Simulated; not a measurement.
Reactions of `O=C1C=CCO1`.

Isolated molecules relaxed with PBE0-D4/def2-TZVP; ΔE leaves out vibrations. CCSD(T)/CBS adds triple-zeta CCSD(T) − MP2 to the extrapolated MP2 energy (def2 sets, frozen cores). This one scheme is used for every species, atoms too. DFT in def2-TZVPP. No spin–orbit coupling; open shells (•) take unrestricted orbitals. Spin–orbit coupling would lower the free atoms: a little for C, O. One conformer a species, not always the lowest.

```
                         reaction  CCSD(T)/CBS(def2) (kcal/mol)
`O=C1C=CCO1` → 4 C• + 4 H• + 2 O•                        1106.8
      `O=C1C=CCO1` → `C#CCC(=O)O`                          23.9
        `O=C1C=CCO1` → `C#CCOC=O`                          39.9
      `O=C1C=CCO1` → `OC=C=C1CO1`                          76.4
    `O=C1C=CCO1` → `C=C1CC(=O)O1`                             ?
```

Q: Fill in the missing values. (Best estimate.)

A: the program gave: `O=C1C=CCO1` → `C=C1CC(=O)O1`: +17.7 kcal/mol.

Largest T1 diagnostic: 0.015, for `O=C1C=CCO1`.

Wall-clock times of runs on species here: CCSD(T)/def2-TZVPP single point (5 runs), 6 s to 2.9 min each. They ran on 2 to 4 threads of AMD EPYC 7R13 or Arm Neoverse V1 (where recorded), plus one NVIDIA H100 GPU for one of the runs. Some shared hosts and GPUs; development build.
